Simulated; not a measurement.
# MgSiH3 radical: an energy map over bond length Si2–H5 and angle H4–Si2–H5

How does the energy of H₃MgSi, SMILES [MgH][SiH2], spin multiplicity 2 change over two coordinates at once? A grid of runs gives the map.

Program: an electronic-structure code. Level of theory: UKS PBE0-D4/def2-TZVP. These are calculated values, not measurements.

### 1 Where the work starts

5 atoms, charge 0, spin multiplicity 2.

Atoms are counted from 1 here; the program's logs count them from 0.

Bond lengths: Mg1–Si2 2.536 Å, Mg1–H3 1.708 Å, Si2–H4 1.512 Å, Si2–H5 1.512 Å. Angles: Si2–Mg1–H3 176.8°, Mg1–Si2–H4 123.9°, Mg1–Si2–H5 123.7°, H4–Si2–H5 106.3°.

Geometry (Å):

```xyz
5
charge 0, multiplicity 2
Mg    0.53459   -1.17963    0.79919
Si   -0.45774    0.83716   -0.37530
H     1.15403   -2.51321    1.66802
H    -1.54717    0.75330   -1.42095
H     0.31629    2.10237   -0.67097
```

This geometry comes from a loose relaxation at PBE in a small basis, which is not shown.

### 2 Relaxing the molecule

input.yaml

```yaml
crystal:
  periodic: [false, false, false]
  atoms:
    - { symbol: Mg, position_ang: [0.534594, -1.179634, 0.799194] }
    - { symbol: Si, position_ang: [-0.45774, 0.83716, -0.375304] }
    - { symbol: H, position_ang: [1.154026, -2.513206, 1.668016] }
    - { symbol: H, position_ang: [-1.547167, 0.753296, -1.420948] }
    - { symbol: H, position_ang: [0.316288, 2.102375, -0.670968] }
magnetization:
  spin_polarized: true
  initial_magnetization: 1
basis:
  gaussian: { orbitals: def2-TZVP }
hamiltonian:
  xc: pbe0
  dispersion: d4
output:
  forces: true
relax:
  f_tol: 0.003
  max_steps: 120
```

Started as:

```bash
> dft run input.yaml --threads 1 --pin off --max-ram 2560MiB --backend cpu --events-out ev --progress --plain --runs-dir out
```

The log of the run, cut to the lines that bear on the results:

```text
Warning: RAYON_NUM_THREADS=1 ignored (pool sized by the plan → 1); use --threads N
[...]
Functional definition: PBE0
[...]
688 factors; their error is unknown
[...]
mean field -13363.00225615 eV, -491.0812751454 hartree, gradient 5.6e-5 eV, S^2 0.757543; 0 other end points of the search recorded, 0 dependent functions left out
[...]
reference -13363.00229157 eV, -491.0812764469 hartree; 15, 14 occupied and 72, 73 virtual orbitals, 688 factors
relax step   1: F+E_penalty+E_count = -13363.06560348 eV  Δ(F+E_penalty+E_count) = +0.000e0 eV  max|allowed force component| = 2.591e-1 eV/Å  Δτ_max = 0.0000 Å  (26 SCF iters, accepted)
[...]
relax step   6: F+E_penalty+E_count = -13363.07336598 eV  Δ(F+E_penalty+E_count) = -4.223e-5 eV  max|allowed force component| = 3.835e-3 eV/Å  Δτ_max = 0.0035 Å  (24 SCF iters, accepted)
[...]
relax step   7: F+E_penalty+E_count = -13363.07337254 eV  Δ(F+E_penalty+E_count) = -6.566e-6 eV  max|allowed force component| = 5.993e-4 eV/Å  Δτ_max = 0.0015 Å  (22 SCF iters, accepted)
688 factors; their error is unknown
[...]
mean field -13363.00980024 eV, -491.0815523854 hartree, gradient 4.6e-5 eV, S^2 0.757381; 1 other end points of the search recorded, 0 dependent functions left out
[...]
reference -13363.00983571 eV, -491.0815536888 hartree; 15, 14 occupied and 72, 73 virtual orbitals, 688 factors
Total energy: -13363.07340801 eV, -491.0838899279 hartree
Atom 0 at     0.532313    -1.172335     0.791889 Å, force    -0.000599     0.000433     0.000424 eV/Å
Atom 1 at    -0.429253     0.816843    -0.406580 Å, force     0.000240     0.000003     0.000025 eV/Å
Atom 2 at     1.141844    -2.496631     1.665673 Å, force     0.000487    -0.000557    -0.000094 eV/Å
Atom 3 at    -1.545108     0.756638    -1.396394 Å, force     0.000039     0.000144    -0.000159 eV/Å
Atom 4 at     0.300204     2.095475    -0.654598 Å, force    -0.000166    -0.000022    -0.000196 eV/Å
Dipole moment:     0.035936    -0.065759     0.029419 e Å
```

It took 18 s on 1 thread of Arm Neoverse V2, shared host; peak memory 0.17 GiB.

Step by step:

| step | energy from step 1 (eV) | largest force component (eV/Å) |
| --- | --- | --- |
| 1 | 0.0000 | 0.2591 |
| 2 | -0.0068 | 0.1025 |
| 3 | -0.0074 | 0.0118 |
| 4 | -0.0070 | 0.0516 |
| 5 | -0.0077 | 0.0169 |
| 6 | -0.0078 | 0.0038 |
| 7 | -0.0078 | 0.0006 |

Distances of close pairs at the start and the end, largest changes first:

| bond | before (Å) | after (Å) | change (Å) |
| --- | --- | --- | --- |
| Mg1–Si2 | 2.536 | 2.514 | -0.023 |
| Si2–H5 | 1.512 | 1.493 | -0.020 |
| Si2–H4 | 1.512 | 1.493 | -0.020 |
| Mg1–H3 | 1.708 | 1.700 | -0.008 |

### 3 Plan of the scan

The axes are (1) bond length Si2–H5: 15 values from 1.284 to 2.090 Å; (2) angle H4–Si2–H5: 15 values from 61.8 to 151.8 °.

Nothing else is relaxed (all other coordinates rigid). Energies count from the relaxed molecule at the same level.

Of the runs on the grid, 3 are shown in the steps below; the others differ only in the two coordinates.

### 4 Point bond length Si2–H5 = 1.399 Å, angle H4–Si2–H5 = 119.7°

input.yaml

```yaml
crystal:
  periodic: [false, false, false]
  atoms:
    - { symbol: Mg, position_ang: [0.532313, -1.172335, 0.791889] }
    - { symbol: Si, position_ang: [-0.429253, 0.816843, -0.40658] }
    - { symbol: H, position_ang: [1.141844, -2.496631, 1.665673] }
    - { symbol: H, position_ang: [-1.6116, 0.464792, -1.247178] }
    - { symbol: H, position_ang: [0.254359, 2.015114, -0.63901] }
magnetization:
  spin_polarized: true
  initial_magnetization: 1
basis:
  gaussian: { orbitals: def2-TZVP }
hamiltonian:
  xc: pbe0
  dispersion: d4
output:
  forces: true
```

Started as:

```bash
> dft run input.yaml --threads 1 --pin off --max-ram 2560MiB --backend cpu --events-out ev --progress --plain --runs-dir out
```

The log of the run, cut to the lines that bear on the results:

```text
Warning: RAYON_NUM_THREADS=1 ignored (pool sized by the plan → 1); use --threads N
[...]
[... 1 set-up line as earlier in the session ...]
[...]
688 factors; their error is unknown
[...]
mean field -13362.83648419 eV, -491.0751831379 hartree, gradient 2.5e-5 eV, S^2 0.757335; 0 other end points of the search recorded, 0 dependent functions left out
[...]
reference -13362.83652009 eV, -491.0751844572 hartree; 15, 14 occupied and 72, 73 virtual orbitals, 688 factors
Total energy: -13362.90077028 eV, -491.0775456085 hartree
Atom 0 at     0.532313    -1.172335     0.791889 Å, force     0.070690     0.048888     0.070589 eV/Å
Atom 1 at    -0.429253     0.816843    -0.406580 Å, force    -0.750741    -2.227311     0.790686 eV/Å
Atom 2 at     1.141844    -2.496631     1.665673 Å, force     0.003242    -0.041359     0.004267 eV/Å
Atom 3 at    -1.611600     0.464792    -1.247178 Å, force     0.041031     0.484184    -0.228456 eV/Å
Atom 4 at     0.254359     2.015114    -0.639010 Å, force     0.635778     1.735598    -0.637086 eV/Å
Dipole moment:     0.016361     0.023381    -0.034772 e Å
```

It took 2.4 s on 1 thread of Arm Neoverse V2, shared host; peak memory 0.16 GiB.

That is 0.17 eV from the zero.

### 5 Point bond length Si2–H5 = 1.572 Å, angle H4–Si2–H5 = 94.0°

input.yaml, as its differences from that of step 4:

```diff
@@ -6,4 +6,4 @@
     - { symbol: H, position_ang: [1.141844, -2.496631, 1.665673] }
-    - { symbol: H, position_ang: [-1.6116, 0.464792, -1.247178] }
-    - { symbol: H, position_ang: [0.254359, 2.015114, -0.63901] }
+    - { symbol: H, position_ang: [-1.422923, 1.050881, -1.49577] }
+    - { symbol: H, position_ang: [0.338894, 2.163292, -0.667753] }
 magnetization:
```

Started as:

```bash
> dft run input.yaml --threads 1 --pin off --max-ram 2560MiB --backend cpu --events-out ev --progress --plain --runs-dir out
```

The log of the run, cut to the lines that bear on the results:

```text
Warning: RAYON_NUM_THREADS=1 ignored (pool sized by the plan → 1); use --threads N
[...]
[... 1 set-up line as earlier in the session ...]
[...]
688 factors; their error is unknown
[...]
mean field -13362.87583490 eV, -491.0766292500 hartree, gradient 3.2e-5 eV, S^2 0.757552; 0 other end points of the search recorded, 0 dependent functions left out
[...]
reference -13362.87586994 eV, -491.0766305375 hartree; 15, 14 occupied and 72, 73 virtual orbitals, 688 factors
Total energy: -13362.93898706 eV, -491.0789500489 hartree
Atom 0 at     0.532313    -1.172335     0.791889 Å, force    -0.040073    -0.026266    -0.065917 eV/Å
Atom 1 at    -0.429253     0.816843    -0.406580 Å, force     0.498724     1.451231    -0.480021 eV/Å
Atom 2 at     1.141844    -2.496631     1.665673 Å, force    -0.008098     0.034389    -0.004722 eV/Å
Atom 3 at    -1.422923     1.050881    -1.495770 Å, force    -0.243998    -0.490147     0.055218 eV/Å
Atom 4 at     0.338894     2.163292    -0.667753 Å, force    -0.206556    -0.969207     0.495442 eV/Å
Dipole moment:     0.037173    -0.156225     0.079847 e Å
```

It took 2.3 s on 1 thread of Arm Neoverse V2, shared host; peak memory 0.16 GiB.

That is 0.13 eV from the zero.

### 6 Grid point bond length Si2–H5 = 1.514 Å, angle H4–Si2–H5 = 106.8°

input.yaml, as its differences from that of step 5:

```diff
@@ -6,4 +6,4 @@
     - { symbol: H, position_ang: [1.141844, -2.496631, 1.665673] }
-    - { symbol: H, position_ang: [-1.422923, 1.050881, -1.49577] }
-    - { symbol: H, position_ang: [0.338894, 2.163292, -0.667753] }
+    - { symbol: H, position_ang: [-1.544839, 0.757471, -1.396747] }
+    - { symbol: H, position_ang: [0.310553, 2.113614, -0.658116] }
 magnetization:
```

Started as:

```bash
> dft run input.yaml --threads 1 --pin off --max-ram 2560MiB --backend cpu --events-out ev --progress --plain --runs-dir out
```

The log of the run, cut to the lines that bear on the results:

```text
Warning: RAYON_NUM_THREADS=1 ignored (pool sized by the plan → 1); use --threads N
[...]
[... 1 set-up line as earlier in the session ...]
[...]
688 factors; their error is unknown
[...]
mean field -13363.00607788 eV, -491.0814155911 hartree, gradient 6.1e-5 eV, S^2 0.757406; 0 other end points of the search recorded, 0 dependent functions left out
[...]
reference -13363.00611331 eV, -491.0814168933 hartree; 15, 14 occupied and 72, 73 virtual orbitals, 688 factors
Total energy: -13363.06967607 eV, -491.0837527816 hartree
Atom 0 at     0.532313    -1.172335     0.791889 Å, force     0.002646     0.001561     0.000210 eV/Å
Atom 1 at    -0.429253     0.816843    -0.406580 Å, force     0.164238     0.291796    -0.052901 eV/Å
Atom 2 at     1.141844    -2.496631     1.665673 Å, force    -0.000331     0.000390    -0.000552 eV/Å
Atom 3 at    -1.544839     0.757471    -1.396747 Å, force     0.002385     0.004411    -0.002100 eV/Å
Atom 4 at     0.310553     2.113614    -0.658116 Å, force    -0.168939    -0.298157     0.055344 eV/Å
Dipole moment:     0.033877    -0.072131     0.031157 e Å
```

Run time: 2.5 s. Hardware: 1 thread of Arm Neoverse V2, shared host; peak memory 0.16 GiB.

That is 0.0037 eV from the zero.

### 7 The map

225 points were computed. Energies in eV, from the relaxed molecule at the same level:

```
angle H4–Si2–H5 (°) ↓, bond length Si2–H5 (Å) →  1.284  1.341  1.399  1.457  1.514  1.572  1.629  1.687  1.744  1.802  1.860  1.917  1.975  2.032  2.090
                                          151.8   1.55   1.30   1.15   1.09   1.10   1.16   1.25   1.38   1.52   1.68   1.85   2.02   2.19   2.37   2.54
                                          145.4   1.28   1.03   0.88   0.82   0.82   0.88   0.97   1.09   1.24   1.39   1.56   1.73   1.91   2.09   2.27
                                          139.0   1.05   0.79   0.64   0.58   0.58   0.63   0.73   0.85   0.99   1.15   1.31   1.49   1.67   1.85   2.03
                                          132.6   0.86   0.60   0.44   0.38   0.38   0.43   0.52   0.64   0.78   0.94   1.11   1.28   1.46   1.64   1.83
                                          126.1   0.70   0.44   0.28   0.22   0.22   0.27   0.36   0.48   0.62   0.77   0.94   1.11   1.30   1.48   1.66
                                          119.7   0.59   0.33   0.17   0.10   0.10   0.15   0.24   0.36   0.49   0.65   0.82   0.99   1.17   1.35   1.54
                                          113.3   0.53   0.27   0.11   0.03   0.03   0.08   0.16   0.28   0.42   0.57   0.74   0.91   1.09   1.27   1.45
                                          106.8   0.52   0.25   0.09   0.01   0.00   0.05   0.13   0.25   0.38   0.53   0.69   0.87   1.04   1.22   1.40
                                          100.4   0.56   0.28   0.12   0.04   0.03   0.07   0.15   0.26   0.39   0.54   0.70   0.87   1.04   1.22   1.40
                                           94.0   0.64   0.37   0.20   0.11   0.10   0.13   0.21   0.32   0.44   0.59   0.74   0.91   1.08   1.25   1.43
                                           87.6   0.78   0.50   0.33   0.24   0.22   0.25   0.32   0.42   0.54   0.68   0.83   0.99   1.16   1.33   1.50
                                           81.1   0.98   0.69   0.51   0.42   0.39   0.42   0.48   0.58   0.69   0.83   0.97   1.12   1.28   1.44   1.61
                                           74.7   1.22   0.93   0.75   0.65   0.61   0.63   0.69   0.78   0.89   1.01   1.15   1.29   1.44   1.60   1.76
                                           68.3   1.52   1.23   1.03   0.92   0.88   0.89   0.94   1.02   1.12   1.24   1.36   1.50   1.64   1.79   1.93
                                           61.8   1.87   1.57   1.37   1.25   1.20   1.20   1.24   1.31   1.40   1.50   1.62   1.74   1.87   2.01   2.14
```

The dipole moment (D) at each point:

```csv
"angle H4–Si2–H5 (°) ↓, bond length Si2–H5 (Å) →",1.284,1.341,1.399,1.457,1.514,1.572,1.629,1.687,1.744,1.802,1.860,1.917,1.975,2.032,2.090
151.8,1.26,1.22,1.18,1.14,1.09,1.04,0.98,0.93,0.87,0.81,0.75,0.70,0.66,0.63,0.62
145.4,1.10,1.05,1.01,0.96,0.90,0.85,0.79,0.73,0.67,0.62,0.57,0.54,0.53,0.54,0.58
139.0,0.91,0.86,0.81,0.76,0.70,0.64,0.59,0.53,0.48,0.44,0.43,0.44,0.47,0.53,0.61
132.6,0.72,0.67,0.61,0.55,0.49,0.43,0.38,0.34,0.32,0.33,0.36,0.43,0.51,0.60,0.71
126.1,0.52,0.46,0.40,0.34,0.28,0.23,0.21,0.22,0.27,0.34,0.43,0.53,0.63,0.74,0.85
119.7,0.34,0.28,0.22,0.16,0.13,0.15,0.20,0.28,0.37,0.47,0.58,0.68,0.80,0.91,1.03
113.3,0.22,0.18,0.16,0.17,0.22,0.29,0.37,0.46,0.55,0.65,0.76,0.87,0.98,1.09,1.21
106.8,0.28,0.28,0.31,0.35,0.41,0.48,0.56,0.65,0.75,0.85,0.95,1.06,1.17,1.28,1.40
100.4,0.43,0.45,0.49,0.54,0.60,0.68,0.76,0.84,0.94,1.04,1.14,1.25,1.36,1.47,1.58
94.0,0.60,0.63,0.68,0.73,0.79,0.86,0.94,1.03,1.12,1.22,1.32,1.43,1.54,1.65,1.76
87.6,0.77,0.80,0.85,0.90,0.96,1.03,1.11,1.19,1.29,1.38,1.49,1.59,1.70,1.81,1.92
81.1,0.92,0.95,1.00,1.05,1.11,1.18,1.26,1.34,1.43,1.53,1.63,1.74,1.85,1.96,2.07
74.7,1.05,1.08,1.12,1.17,1.23,1.30,1.38,1.46,1.55,1.65,1.75,1.85,1.96,2.07,2.18
68.3,1.14,1.17,1.21,1.25,1.31,1.38,1.45,1.53,1.62,1.72,1.82,1.93,2.04,2.15,2.26
61.8,1.18,1.21,1.24,1.28,1.33,1.39,1.46,1.54,1.63,1.73,1.83,1.94,2.05,2.16,2.27
```

### 8 Results

| quantity | value |
| --- | --- |
| lowest point | bond length Si2–H5 = 1.514 Å, angle H4–Si2–H5 = 106.8°, 0.0037 eV |
| highest computed point | bond length Si2–H5 = 2.090 Å, angle H4–Si2–H5 = 151.8°, 2.54 eV above the lowest |
| dipole moment (D) | 0.13 at bond length Si2–H5 = 1.514 Å, angle H4–Si2–H5 = 119.7° to 2.27 at bond length Si2–H5 = 2.090 Å, angle H4–Si2–H5 = 61.8°; 0.41 at the lowest point |
| time for the whole task | 10 min on 1 thread, shared host |

In words: The lowest computed point is at bond length Si2–H5 = 1.514 Å, angle H4–Si2–H5 = 106.8°, 0.0037 eV from the relaxed molecule at the same level. The grid is coarse, so the lowest point of the scanned range may lie between grid points; coordinates that were held can hide deeper minima. No other kind of well shows on this grid. The highest computed point, bond length Si2–H5 = 2.090 Å, angle H4–Si2–H5 = 151.8°, lies 2.54 eV above the lowest. Round the minimum the two coordinates are nearly uncoupled.
